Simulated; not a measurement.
Spectroscopic constants of BF, closed-shell singlet (the spin of the measured ground state).

```json
[
 {"level": "SVWN5/def2-TZVPP", "bond energy D_e (kcal/mol)": "210.39", "minus CCSD(T)/CBS(aug-cc-pVQZ, aug-cc-pV5Z)": "28.59"},
 {"level": "PBE/def2-TZVPP", "bond energy D_e (kcal/mol)": "186.78", "minus CCSD(T)/CBS(aug-cc-pVQZ, aug-cc-pV5Z)": "4.99"},
 {"level": "r2SCAN/def2-TZVPP", "bond energy D_e (kcal/mol)": "180.59", "minus CCSD(T)/CBS(aug-cc-pVQZ, aug-cc-pV5Z)": "-1.21"},
 {"level": "B97M-V/def2-TZVPP", "bond energy D_e (kcal/mol)": "183.92", "minus CCSD(T)/CBS(aug-cc-pVQZ, aug-cc-pV5Z)": "2.13"},
 {"level": "B3LYP/def2-TZVPP", "bond energy D_e (kcal/mol)": "179.97", "minus CCSD(T)/CBS(aug-cc-pVQZ, aug-cc-pV5Z)": "-1.83"},
 {"level": "PBE0/def2-TZVPP", "bond energy D_e (kcal/mol)": "179.33", "minus CCSD(T)/CBS(aug-cc-pVQZ, aug-cc-pV5Z)": "-2.47"},
 {"level": "BHLYP/def2-TZVPP", "bond energy D_e (kcal/mol)": "171.23", "minus CCSD(T)/CBS(aug-cc-pVQZ, aug-cc-pV5Z)": "-10.57"},
 {"level": "CAM-B3LYP/def2-TZVPP", "bond energy D_e (kcal/mol)": "182.28", "minus CCSD(T)/CBS(aug-cc-pVQZ, aug-cc-pV5Z)": "0.48"},
 {"level": "B2PLYP/def2-TZVPP", "bond energy D_e (kcal/mol)": "180.77", "minus CCSD(T)/CBS(aug-cc-pVQZ, aug-cc-pV5Z)": "-1.03"},
 {"level": "CCSD/aug-cc-pVTZ", "bond energy D_e (kcal/mol)": "174.13", "minus CCSD(T)/CBS(aug-cc-pVQZ, aug-cc-pV5Z)": "-7.67"},
 {"level": "CCSD/def2-TZVPP", "bond energy D_e (kcal/mol)": "173.72", "minus CCSD(T)/CBS(aug-cc-pVQZ, aug-cc-pV5Z)": "-8.08"},
 {"level": "CCSD/def2-QZVPP", "bond energy D_e (kcal/mol)": "176.17", "minus CCSD(T)/CBS(aug-cc-pVQZ, aug-cc-pV5Z)": "-5.62"},
 {"level": "CCSD/aug-cc-pV5Z", "bond energy D_e (kcal/mol)": "177.18", "minus CCSD(T)/CBS(aug-cc-pVQZ, aug-cc-pV5Z)": "-4.62"},
 {"level": "CCSD(T)/aug-cc-pVTZ", "bond energy D_e (kcal/mol)": "177.91", "minus CCSD(T)/CBS(aug-cc-pVQZ, aug-cc-pV5Z)": "-3.89"},
 {"level": "CCSD(T)/def2-TZVPP", "bond energy D_e (kcal/mol)": "177.45", "minus CCSD(T)/CBS(aug-cc-pVQZ, aug-cc-pV5Z)": "-4.34"},
 {"level": "CCSD(T)/aug-cc-pVQZ", "bond energy D_e (kcal/mol)": "180.61", "minus CCSD(T)/CBS(aug-cc-pVQZ, aug-cc-pV5Z)": "-1.19"},
 {"level": "CCSD(T)/def2-QZVPP", "bond energy D_e (kcal/mol)": "180.13", "minus CCSD(T)/CBS(aug-cc-pVQZ, aug-cc-pV5Z)": "-1.67"},
 {"level": "CCSD(T)/aug-cc-pV5Z", "bond energy D_e (kcal/mol)": "181.21", "minus CCSD(T)/CBS(aug-cc-pVQZ, aug-cc-pV5Z)": "-0.59"},
 {"level": "CCSD(T)/CBS(def2-TZVPP, def2-QZVPP)", "bond energy D_e (kcal/mol)": "181.66", "minus CCSD(T)/CBS(aug-cc-pVQZ, aug-cc-pV5Z)": "-0.14"},
 {"level": "CCSD(T)/CBS(aug-cc-pVQZ, aug-cc-pV5Z)", "bond energy D_e (kcal/mol)": "181.80", "minus CCSD(T)/CBS(aug-cc-pVQZ, aug-cc-pV5Z)": "0.00"}
]
```

 The comparison column counts from a level with limits of its own.

The rows run from 171.23 (BHLYP/def2-TZVPP) to 210.39 kcal/mol (SVWN5/def2-TZVPP). From aug-cc-pVTZ to aug-cc-pV5Z CCSD(T) changes by 3.30. The 9 functionals in def2-TZVPP without D3 or D4 span 39.16, from BHLYP to SVWN5.

D_e counts from the fitted minimum to each atom's lowest state at the same level, without counterpoise. The singlet is restricted.

Correlated levels freeze the cores. CBS(a, b) extrapolates the correlation energy as X⁻³ and adds the Hartree–Fock energy of set b.

Programs: an electronic-structure code (Gaussian orbitals).

The program is a code for electronic structure.
